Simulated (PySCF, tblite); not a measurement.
# CH₃P: changes of charge

Wanted: changes of charge for CH₃P (`C=P`).

Programs: tblite 0.8.0 and PySCF 2.14.0, with routines of our own; each step states its level. All values are computed. Atoms count from 0.

### Step 1. The starting structure

5 atoms, charge 0, multiplicity 1; geometry from: start built from the parent or by distance geometry.

### Step 2. Relaxing the molecule with GFN2-xTB

Job settings and geometry (Å):

```
{"job": {"kind": "relax", "xc": "GFN2-xTB", "basis": "xTB"}, "charge": 0, "multiplicity": 1}
C     -0.630200    -0.013500    -0.006400
P      0.893800    -0.612900     0.004200
H     -1.481400    -0.712600     0.028400
H     -0.820100     1.089400    -0.066000
H      2.055200     0.255400     0.005400
```

Command:

```bash
$ OMP_NUM_THREADS=1 python redox_run.py task.json out
```

One launch serves the whole session: the jobs run in the order shown.

The log of the run:

```text
step      E/eV     max force
  0    -166.26344    2.825
  1    -166.40634    1.359
  2    -166.49909    1.442
  3    -166.63598    1.000
  4    -166.66190    0.797
  5    -166.69823    0.558
  6    -166.70620    0.492
  7    -166.73667    0.542
  8    -166.74812    0.493
  9    -166.75209    0.217
 10    -166.75386    0.167
 11    -166.75548    0.213
 12    -166.75668    0.171
 13    -166.75718    0.069
 14    -166.75725    0.013
 15    -166.75725    0.005
```

The steps of the relaxation:

```
step  energy from step 0 (eV)  largest force (eV/Å)
   0                   0.0000                2.8249
   1                  -0.1429                1.3593
   2                  -0.2356                1.4416
   3                  -0.3725                1.0005
   4                  -0.3985                0.7969
   5                  -0.4348                0.5583
   6                  -0.4428                0.4921
   7                  -0.4732                0.5417
   8                  -0.4847                0.4931
   9                  -0.4887                0.2166
  10                  -0.4904                0.1670
  11                  -0.4920                0.2131
  12                  -0.4932                0.1711
  13                  -0.4937                0.0690
  14                  -0.4938                0.0130
  15                  -0.4938                0.0054
```

Distances of close pairs at the start and the end, largest changes first:

```
 bond  before (Å)  after (Å)  change (Å)
C0–H3       1.121      1.077      -0.044
P1–H4       1.450      1.408      -0.042
C0–P1       1.638      1.663      +0.025
C0–H2       1.102      1.078      -0.024
```

The next job starts from the end point, and lists it.

### Step 3. Vibrational analysis with GFN2-xTB

Job settings and geometry (Å):

```
{"job": {"kind": "ir", "xc": "GFN2-xTB", "basis": "xTB"}, "charge": 0, "multiplicity": 1}
C     -0.541563    -0.023844    -0.007781
P      0.941274    -0.775635     0.029423
H     -1.440993    -0.618177     0.011002
H     -0.684002     1.042529    -0.050600
H      1.742528     0.380831    -0.016415
```

The log of the run:

```text
mode    cm-1     km/mol
  1     746.3     10.54
  2     777.4      0.32
  3     826.8     12.93
  4     999.2      5.03
  5    1105.5      7.26
  6    1407.5      1.93
  7    2202.5    210.29
  8    3079.7      0.89
  9    3108.1     12.94
ZPE 85.252  H(298)-E 96.009  G(298)-E 23.615 kJ/mol  S 242.81 J/(mol K)
```

The strongest bands and the atoms that carry them (share of the mass-weighted mode):

```
cm⁻¹  km/mol                               atoms
 746    10.5           H3 64 %, H4 19 %, C0 14 %
 827    12.9                    H2 64 %, H4 27 %
 999     5.0  H4 54 %, H3 16 %, C0 15 %, H2 11 %
1106     7.3           C0 50 %, P1 29 %, H3 12 %
1408     1.9           H2 42 %, H3 37 %, C0 20 %
2202   210.3                             H4 97 %
3080     0.9                    H3 51 %, H2 45 %
3108    12.9           H2 48 %, H3 42 %, C0 10 %
```

### Step 4. Geometry optimisation at PBE0-D3(BJ)/ma-def2-SVP

Job settings and geometry (Å):

```
{"job": {"xc": "PBE0", "basis": "ma-def2-SVP", "d3": "d3bj", "grid": 1, "kind": "geom"}, "charge": 0, "multiplicity": 1}
C     -0.541563    -0.023844    -0.007781
P      0.941274    -0.775635     0.029423
H     -1.440993    -0.618177     0.011002
H     -0.684002     1.042529    -0.050600
H      1.742528     0.380831    -0.016415
```

The log of the run:

```text
step   0  E = -380.90366733  max force = 0.013028
step   1  E = -380.90440241  max force = 0.002619
step   2  E = -380.90442599  max force = 0.000359
step   3  E = -380.90442621  max force = 0.000024
optimisation converged
```

Wall time 2.4 s (1 thread of Intel Xeon at 2.60GHz, shared host).

Step by step:

| step | energy from step 0 (eV) | largest force component (eV/Å) |
| --- | --- | --- |
| 0 | 0.0000 | 0.6699 |
| 1 | -0.0200 | 0.1347 |
| 2 | -0.0206 | 0.0185 |
| 3 | -0.0207 | 0.0012 |

Close pairs (by a distance rule), those that changed most:

| bond | before (Å) | after (Å) | change (Å) |
| --- | --- | --- | --- |
| P1–H4 | 1.408 | 1.436 | +0.028 |
| C0–H3 | 1.077 | 1.095 | +0.018 |
| C0–H2 | 1.078 | 1.096 | +0.018 |
| C0–P1 | 1.663 | 1.668 | +0.005 |

The end geometry stands in the next job.

```csv
at the end point,value
point group (found at 0.08 Å tolerance),Cs
"rotational constants (GHz, main isotopes)","137.1, 16.416, 14.660"
dipole moment (D),1.06
```

### Step 5. Harmonic vibrations (CH₃P): PBE0-D3(BJ)/ma-def2-SVP

Job settings and geometry (Å):

```
{"job": {"xc": "PBE0", "basis": "ma-def2-SVP", "d3": "d3bj", "grid": 2, "kind": "hessian"}, "charge": 0, "multiplicity": 1}
C     -0.540559    -0.025962    -0.007988
P      0.945253    -0.783213     0.029799
H     -1.451018    -0.635473     0.013341
H     -0.697216     1.056723    -0.053333
H      1.763687     0.395312    -0.015600
```

The log of the run:

```text
coarse grid: 4576 points
cycle   1  E = -380.8506177612  dE = -2.277e-02  |g| = 1.947e-01  |ddm| = 2.121e+00
cycle   2  E = -380.8295193393  dE =  2.110e-02  |g| = 3.184e-01  |ddm| = 4.578e-01
cycle   3  E = -380.8607645194  dE = -3.125e-02  |g| = 4.833e-02  |ddm| = 3.320e-01
cycle   4  E = -380.8615948920  dE = -8.304e-04  |g| = 8.643e-03  |ddm| = 8.160e-02
cycle   5  E = -380.8616197155  dE = -2.482e-05  |g| = 1.195e-03  |ddm| = 1.459e-02
cycle   6  E = -380.8616203213  dE = -6.058e-07  |g| = 2.464e-04  |ddm| = 2.450e-03
final grid: 39256 points
cycle   7  E = -380.9044155949  dE = -1.763e-06  |g| = 5.533e-03  |ddm| = 2.142e-02
cycle   8  E = -380.9043866142  dE =  2.898e-05  |g| = 1.102e-02  |ddm| = 1.518e-02
cycle   9  E = -380.9044246871  dE = -3.807e-05  |g| = 2.869e-04  |ddm| = 1.104e-02
cycle  10  E = -380.9044247249  dE = -3.782e-08  |g| = 4.971e-05  |ddm| = 5.701e-04
cycle  11  E = -380.9044247258  dE = -8.279e-10  |g| = 1.507e-05  |ddm| = 8.323e-05
cycle  12  E = -380.9044247258  dE = -7.196e-11  |g| = 2.540e-06  |ddm| = 2.317e-05
converged SCF energy = -380.9044247258

mode    cm-1
  1     745.3
  2     858.8
  3     913.3
  4    1017.5
  5    1031.9
  6    1429.5
  7    2365.3
  8    3158.0
  9    3266.1
ZPE 88.438  H(298)-E 99.099  G(298)-E 26.765 kJ/mol  S 242.61 J/(mol K)
```

It took 11 s on 1 thread of Intel Xeon at 2.60GHz, shared host; peak memory 0.65 GiB.

Zero-point energy 88.44 kJ/mol (xTB gave 85.25).

### Step 6. Single point (CH3P): wB97X-D3(BJ)/ma-def2-TZVP

Geometry: PBE0-D3(BJ)/ma-def2-SVP.

Job settings and geometry (Å):

```
{"job": {"kind": "sp", "xc": "wB97X", "basis": "ma-def2-TZVP", "d3": "d3bj", "grid": 2}, "charge": 0, "multiplicity": 1}
C     -0.540559    -0.025962    -0.007988
P      0.945253    -0.783213     0.029799
H     -1.451018    -0.635473     0.013341
H     -0.697216     1.056723    -0.053333
H      1.763687     0.395312    -0.015600
```

The log of the run:

```text
coarse grid: 4576 points
cycle   1  E = -381.2737254857  dE = -5.238e-02  |g| = 1.436e-01  |ddm| = 1.537e+00
cycle   2  E = -381.2807624032  dE = -7.037e-03  |g| = 5.509e-02  |ddm| = 1.811e-01
cycle   3  E = -381.2814737695  dE = -7.114e-04  |g| = 3.021e-02  |ddm| = 7.509e-02
cycle   4  E = -381.2817567274  dE = -2.830e-04  |g| = 1.155e-02  |ddm| = 2.880e-02
cycle   5  E = -381.2817994576  dE = -4.273e-05  |g| = 1.879e-03  |ddm| = 1.527e-02
cycle   6  E = -381.2818019402  dE = -2.483e-06  |g| = 9.111e-04  |ddm| = 4.643e-03
final grid: 39256 points
cycle   7  E = -381.2798632464  dE = -1.182e-05  |g| = 2.418e-03  |ddm| = 1.498e-02
cycle   8  E = -381.2798634185  dE = -1.721e-07  |g| = 2.729e-03  |ddm| = 3.011e-03
cycle   9  E = -381.2798652209  dE = -1.802e-06  |g| = 2.306e-04  |ddm| = 1.760e-03
cycle  10  E = -381.2798652683  dE = -4.745e-08  |g| = 9.343e-05  |ddm| = 6.501e-04
cycle  11  E = -381.2798652757  dE = -7.428e-09  |g| = 3.414e-05  |ddm| = 2.656e-04
converged SCF energy = -381.2798652757
```

Run time: 1.1 s. Hardware: 1 thread of Intel Xeon at 2.60GHz, shared host.

### Step 7. Single point (CH3P+ (doublet)): wB97X-D3(BJ)/ma-def2-TZVP

Geometry: PBE0-D3(BJ)/ma-def2-SVP, that of another charge or spin state.

Job settings and geometry (Å):

```
{"job": {"kind": "sp", "xc": "wB97X", "basis": "ma-def2-TZVP", "d3": "d3bj", "grid": 2}, "charge": 1, "multiplicity": 2}
C     -0.540559    -0.025962    -0.007988
P      0.945253    -0.783213     0.029799
H     -1.451018    -0.635473     0.013341
H     -0.697216     1.056723    -0.053333
H      1.763687     0.395312    -0.015600
```

The log of the run:

```text
final grid: 39256 points
cycle   1  E = -380.9053611882  dE = -1.012e-10  |g| = 3.991e-06  |ddm| = 1.626e-05
converged SCF energy = -380.9053611882
```

Run time: 4.9 s. Hardware: 1 thread of Intel Xeon at 2.60GHz, shared host.

### Step 8. Optimising the geometry with GFN2-xTB

This step treats CH₃P+ (doublet), labelled `C=[PH+]` (the label fixes atoms and charge, not where charge and spin sit).

Job settings and geometry (Å):

```
{"job": {"kind": "relax", "xc": "GFN2-xTB", "basis": "xTB"}, "charge": 1, "multiplicity": 2}
C     -0.524300    -0.032100    -0.013300
P      0.934500    -0.774600     0.006800
H     -1.433600    -0.643100     0.016500
H     -0.699700     1.071300    -0.073900
H      1.760500     0.391500    -0.004300
```

The log of the run:

```text
step      E/eV     max force
  0    -152.42636    1.805
  1    -152.48569    0.629
  2    -152.51077    0.658
  3    -152.58838    1.967
  4    -152.64785    1.811
  5    -152.72621    0.709
  6    -152.73975    0.423
  7    -152.74714    0.295
  8    -152.76542    0.346
  9    -152.78283    0.437
 10    -152.79765    0.370
 11    -152.80196    0.189
 12    -152.80402    0.120
 13    -152.80475    0.117
 14    -152.80571    0.104
 15    -152.80615    0.053
 16    -152.80627    0.019
 17    -152.80629    0.016
 18    -152.80631    0.017
 19    -152.80635    0.025
 20    -152.80641    0.026
 21    -152.80645    0.021
 22    -152.80647    0.016
 23    -152.80648    0.011
 24    -152.80649    0.008
```

Along the way:

| step | energy from step 0 (eV) | largest force (eV/Å) |
| --- | --- | --- |
| 0 | 0.0000 | 1.8048 |
| 1 | -0.0593 | 0.6294 |
| 2 | -0.0844 | 0.6577 |
| 3 | -0.1620 | 1.9674 |
| 4 | -0.2215 | 1.8107 |
| 5 | -0.2999 | 0.7086 |
| 6 | -0.3134 | 0.4231 |
| 7 | -0.3208 | 0.2954 |
| 8 | -0.3391 | 0.3457 |
| 9 | -0.3565 | 0.4374 |
| 10 | -0.3713 | 0.3696 |
| 11 | -0.3756 | 0.1887 |
| 12 | -0.3777 | 0.1202 |
| 13 | -0.3784 | 0.1172 |
| 14 | -0.3794 | 0.1039 |
| 15 | -0.3798 | 0.0533 |
| 16 | -0.3799 | 0.0191 |
| 17 | -0.3799 | 0.0161 |
| 18 | -0.3800 | 0.0167 |
| 19 | -0.3800 | 0.0248 |
| 20 | -0.3801 | 0.0257 |
| 21 | -0.3801 | 0.0212 |
| 22 | -0.3801 | 0.0163 |
| 23 | -0.3801 | 0.0112 |
| 24 | -0.3801 | 0.0077 |

Close pairs (by a distance rule), those that changed most:

```
 bond  before (Å)  after (Å)  change (Å)
C0–P1       1.637      1.674      +0.037
C0–H3       1.119      1.086      -0.033
C0–H2       1.096      1.085      -0.011
P1–H4       1.429      1.419      -0.010
```

The final coordinates are the input of the step that follows.

### Step 9. Harmonic vibrations with GFN2-xTB

Job settings and geometry (Å):

```
{"job": {"kind": "ir", "xc": "GFN2-xTB", "basis": "xTB"}, "charge": 1, "multiplicity": 2}
C     -0.557266    -0.021876    -0.005558
P      0.962680    -0.681720    -0.246129
H     -1.444644    -0.614237     0.193648
H     -0.779721     1.016099    -0.235755
H      1.856341     0.314827     0.225644
```

The log of the run:

```text
mode    cm-1     km/mol
  1     518.6     73.68
  2     650.3     28.44
  3     755.1     12.44
  4     843.6     58.04
  5    1000.3      0.96
  6    1274.1     40.52
  7    2109.9      0.96
  8    2994.8    108.92
  9    3024.0     89.43
ZPE 78.778  H(298)-E 90.148  G(298)-E 15.146 kJ/mol  S 251.56 J/(mol K)
```

The strongest bands and the atoms that carry them (share of the mass-weighted mode):

| cm⁻¹ | km/mol | atoms |
| --- | --- | --- |
| 519 | 73.7 | H4 79 %, H2 12 % |
| 650 | 28.4 | H3 35 %, H2 34 %, H4 22 % |
| 755 | 12.4 | H3 58 %, H4 21 %, C0 11 % |
| 844 | 58.0 | H2 50 %, C0 22 %, H3 16 % |
| 1000 | 1.0 | C0 55 %, P1 27 % |
| 1274 | 40.5 | H2 46 %, H3 41 %, C0 13 % |
| 2995 | 108.9 | H3 90 % |
| 3024 | 89.4 | H2 89 % |

### Step 10. Relaxing the molecule at PBE0-D3(BJ)/ma-def2-SVP

This step treats CH₃P+ (doublet), labelled `C=[PH+]` (the label fixes atoms and charge, not where charge and spin sit).

Job settings and geometry (Å):

```
{"job": {"xc": "PBE0", "basis": "ma-def2-SVP", "d3": "d3bj", "grid": 1, "kind": "geom"}, "charge": 1, "multiplicity": 2}
C     -0.557266    -0.021876    -0.005558
P      0.962680    -0.681720    -0.246129
H     -1.444644    -0.614237     0.193648
H     -0.779721     1.016099    -0.235755
H      1.856341     0.314827     0.225644
```

The log of the run:

```text
step   0  E = -380.54164031  max force = 0.013386
step   1  E = -380.54262698  max force = 0.003771
step   2  E = -380.54265922  max force = 0.000533
step   3  E = -380.54266161  max force = 0.000087
optimisation converged
```

It took 4.1 s on 1 thread of Intel Xeon at 2.60GHz, shared host.

The steps of the relaxation:

```csv
step,energy from step 0 (eV),largest force component (eV/Å)
0,0.0000,0.6883
1,-0.0268,0.1939
2,-0.0277,0.0274
3,-0.0278,0.0045
```

Distances of close pairs at the start and the end, largest changes first:

| bond | before (Å) | after (Å) | change (Å) |
| --- | --- | --- | --- |
| C0–P1 | 1.674 | 1.701 | +0.026 |
| C0–H3 | 1.086 | 1.104 | +0.018 |
| C0–H2 | 1.085 | 1.101 | +0.016 |
| P1–H4 | 1.419 | 1.435 | +0.016 |

The end geometry stands in the next job.

| at the end point | value |
| --- | --- |
| point group (found at 0.08 Å tolerance) | C1 |
| rotational constants (GHz, main isotopes) | 137.4, 15.615, 14.303 |
| ⟨S²⟩ | 0.785 |

### Step 11. Harmonic vibrations (CH3P+ (doublet), C=[PH+]): PBE0-D3(BJ)/ma-def2-SVP

Job settings and geometry (Å):

```
{"job": {"xc": "PBE0", "basis": "ma-def2-SVP", "d3": "d3bj", "grid": 2, "kind": "hessian"}, "charge": 1, "multiplicity": 2}
C     -0.562991    -0.018493    -0.005470
P      0.967692    -0.715936    -0.255844
H     -1.457183    -0.626359     0.204618
H     -0.743342     1.045937    -0.237231
H      1.829251     0.326534     0.224488
```

The log of the run:

```text
coarse grid: 4576 points
cycle   1  E = -380.4774257420  dE =  3.079e-01  |g| = 1.493e-01  |ddm| = 1.488e+00
cycle   2  E = -380.4853002106  dE = -7.874e-03  |g| = 1.383e-01  |ddm| = 4.708e-01
cycle   3  E = -380.4959634050  dE = -1.066e-02  |g| = 6.928e-02  |ddm| = 2.643e-01
cycle   4  E = -380.4991729832  dE = -3.210e-03  |g| = 1.370e-02  |ddm| = 7.884e-02
cycle   5  E = -380.4994398038  dE = -2.668e-04  |g| = 4.603e-03  |ddm| = 2.618e-02
cycle   6  E = -380.4995396242  dE = -9.982e-05  |g| = 2.930e-03  |ddm| = 1.927e-02
cycle   7  E = -380.4995899620  dE = -5.034e-05  |g| = 1.786e-03  |ddm| = 1.612e-02
cycle   8  E = -380.4996100583  dE = -2.010e-05  |g| = 6.566e-04  |ddm| = 1.314e-02
cycle   9  E = -380.4996126731  dE = -2.615e-06  |g| = 1.903e-04  |ddm| = 5.224e-03
final grid: 39256 points
cycle  10  E = -380.5426534396  dE = -2.946e-06  |g| = 3.422e-03  |ddm| = 1.471e-02
cycle  11  E = -380.5426364539  dE =  1.699e-05  |g| = 6.130e-03  |ddm| = 9.723e-03
cycle  12  E = -380.5426607477  dE = -2.429e-05  |g| = 1.919e-04  |ddm| = 6.610e-03
cycle  13  E = -380.5426607888  dE = -4.111e-08  |g| = 5.668e-05  |ddm| = 3.569e-04
cycle  14  E = -380.5426607986  dE = -9.760e-09  |g| = 3.575e-05  |ddm| = 1.817e-04
cycle  15  E = -380.5426608048  dE = -6.289e-09  |g| = 1.634e-05  |ddm| = 1.914e-04
cycle  16  E = -380.5426608070  dE = -2.123e-09  |g| = 6.606e-06  |ddm| = 1.475e-04
cycle  17  E = -380.5426608072  dE = -2.244e-10  |g| = 2.757e-06  |ddm| = 4.278e-05
cycle  18  E = -380.5426608072  dE = -4.292e-11  |g| = 1.096e-06  |ddm| = 1.866e-05
converged SCF energy = -380.5426608072

mode    cm-1
  1     572.6
  2     685.6
  3     760.7
  4     910.6
  5     976.7
  6    1360.7
  7    2364.0
  8    3100.6
  9    3222.7
ZPE 83.465  H(298)-E 94.656  G(298)-E 19.785 kJ/mol  S 251.12 J/(mol K)
```

It took 22 s on 1 thread of Intel Xeon at 2.60GHz, shared host; peak memory 0.71 GiB.

Zero-point energy 83.47 kJ/mol (xTB gave 78.78).

### Step 12. Single point (CH3P): wB97X-D3(BJ)/ma-def2-TZVP

Geometry: PBE0-D3(BJ)/ma-def2-SVP, that of another charge or spin state.

Job settings and geometry (Å):

```
{"job": {"kind": "sp", "xc": "wB97X", "basis": "ma-def2-TZVP", "d3": "d3bj", "grid": 2}, "charge": 0, "multiplicity": 1}
C     -0.562991    -0.018493    -0.005470
P      0.967692    -0.715936    -0.255844
H     -1.457183    -0.626359     0.204618
H     -0.743342     1.045937    -0.237231
H      1.829251     0.326534     0.224488
```

The log of the run:

```text
coarse grid: 4576 points
cycle   1  E = -381.2503624013  dE = -8.239e-02  |g| = 1.570e-01  |ddm| = 1.541e+00
cycle   2  E = -381.2582470209  dE = -7.885e-03  |g| = 9.493e-02  |ddm| = 2.206e-01
cycle   3  E = -381.2603340489  dE = -2.087e-03  |g| = 4.076e-02  |ddm| = 9.694e-02
cycle   4  E = -381.2608887569  dE = -5.547e-04  |g| = 1.211e-02  |ddm| = 3.748e-02
cycle   5  E = -381.2609683854  dE = -7.963e-05  |g| = 3.265e-03  |ddm| = 2.094e-02
cycle   6  E = -381.2609811157  dE = -1.273e-05  |g| = 1.669e-03  |ddm| = 8.622e-03
cycle   7  E = -381.2609845036  dE = -3.388e-06  |g| = 5.843e-04  |ddm| = 4.710e-03
final grid: 39256 points
cycle   8  E = -381.2592176899  dE = -1.108e-05  |g| = 2.170e-03  |ddm| = 1.343e-02
cycle   9  E = -381.2592178818  dE = -1.919e-07  |g| = 2.519e-03  |ddm| = 2.962e-03
cycle  10  E = -381.2592194307  dE = -1.549e-06  |g| = 2.622e-04  |ddm| = 1.645e-03
cycle  11  E = -381.2592195143  dE = -8.362e-08  |g| = 1.507e-04  |ddm| = 7.072e-04
cycle  12  E = -381.2592195392  dE = -2.482e-08  |g| = 6.188e-05  |ddm| = 3.622e-04
cycle  13  E = -381.2592195454  dE = -6.208e-09  |g| = 1.201e-05  |ddm| = 2.469e-04
converged SCF energy = -381.2592195454
```

It took 1.2 s on 1 thread of Intel Xeon at 2.60GHz, shared host.

### Step 13. Single point (CH₃P+ (doublet), C=[PH+]): wB97X-D3(BJ)/ma-def2-TZVP

Geometry: PBE0-D3(BJ)/ma-def2-SVP.

Job settings and geometry (Å):

```
{"job": {"kind": "sp", "xc": "wB97X", "basis": "ma-def2-TZVP", "d3": "d3bj", "grid": 2}, "charge": 1, "multiplicity": 2}
C     -0.562991    -0.018493    -0.005470
P      0.967692    -0.715936    -0.255844
H     -1.457183    -0.626359     0.204618
H     -0.743342     1.045937    -0.237231
H      1.829251     0.326534     0.224488
```

The log of the run:

```text
final grid: 39256 points
cycle   1  E = -380.9097508716  dE = -2.698e-02  |g| = 1.089e-01  |ddm| = 3.571e-01
cycle   2  E = -380.9133029006  dE = -3.552e-03  |g| = 6.923e-02  |ddm| = 1.427e-01
cycle   3  E = -380.9156692309  dE = -2.366e-03  |g| = 1.503e-02  |ddm| = 4.779e-02
cycle   4  E = -380.9159021211  dE = -2.329e-04  |g| = 6.777e-03  |ddm| = 1.553e-02
cycle   5  E = -380.9160905068  dE = -1.884e-04  |g| = 3.858e-03  |ddm| = 1.846e-02
cycle   6  E = -380.9161937281  dE = -1.032e-04  |g| = 2.165e-03  |ddm| = 1.686e-02
cycle   7  E = -380.9162285355  dE = -3.481e-05  |g| = 8.731e-04  |ddm| = 1.206e-02
cycle   8  E = -380.9162339844  dE = -5.449e-06  |g| = 3.611e-04  |ddm| = 4.604e-03
cycle   9  E = -380.9162348262  dE = -8.418e-07  |g| = 1.995e-04  |ddm| = 1.523e-03
cycle  10  E = -380.9162351268  dE = -3.006e-07  |g| = 1.184e-04  |ddm| = 9.052e-04
cycle  11  E = -380.9162352595  dE = -1.328e-07  |g| = 5.612e-05  |ddm| = 7.799e-04
cycle  12  E = -380.9162352846  dE = -2.510e-08  |g| = 2.808e-05  |ddm| = 3.224e-04
cycle  13  E = -380.9162352902  dE = -5.586e-09  |g| = 2.051e-05  |ddm| = 1.339e-04
converged SCF energy = -380.9162352902
```

Run time: 2.6 s. Hardware: 1 thread of Intel Xeon at 2.60GHz, shared host.

### Step 14. Single point (CH3P− (doublet)): wB97X-D3(BJ)/ma-def2-TZVP

Geometry: PBE0-D3(BJ)/ma-def2-SVP, that of another charge or spin state.

Job settings and geometry (Å):

```
{"job": {"kind": "sp", "xc": "wB97X", "basis": "ma-def2-TZVP", "d3": "d3bj", "grid": 2}, "charge": -1, "multiplicity": 2}
C     -0.540559    -0.025962    -0.007988
P      0.945253    -0.783213     0.029799
H     -1.451018    -0.635473     0.013341
H     -0.697216     1.056723    -0.053333
H      1.763687     0.395312    -0.015600
```

The log of the run:

```text
final grid: 39256 points
cycle   1  E = -381.2643472224  dE = -1.488e-02  |g| = 1.419e-01  |ddm| = 6.451e-01
cycle   2  E = -381.2674638160  dE = -3.117e-03  |g| = 1.268e-01  |ddm| = 3.900e-01
cycle   3  E = -381.2753678307  dE = -7.904e-03  |g| = 1.240e-02  |ddm| = 1.054e-01
cycle   4  E = -381.2755178280  dE = -1.500e-04  |g| = 5.180e-03  |ddm| = 3.961e-02
cycle   5  E = -381.2756159045  dE = -9.808e-05  |g| = 2.142e-03  |ddm| = 6.068e-02
cycle   6  E = -381.2756418297  dE = -2.593e-05  |g| = 8.544e-04  |ddm| = 4.129e-02
cycle   7  E = -381.2756451183  dE = -3.289e-06  |g| = 2.652e-04  |ddm| = 1.445e-02
cycle   8  E = -381.2756454125  dE = -2.942e-07  |g| = 1.375e-04  |ddm| = 1.950e-03
cycle   9  E = -381.2756454998  dE = -8.729e-08  |g| = 6.237e-05  |ddm| = 1.271e-03
cycle  10  E = -381.2756455215  dE = -2.170e-08  |g| = 2.200e-05  |ddm| = 7.502e-04
cycle  11  E = -381.2756455242  dE = -2.703e-09  |g| = 1.106e-05  |ddm| = 2.346e-04
converged SCF energy = -381.2756455242
```

Wall time 2.3 s (1 thread of Intel Xeon at 2.60GHz, shared host).

(Continued in part 2 of 4.)
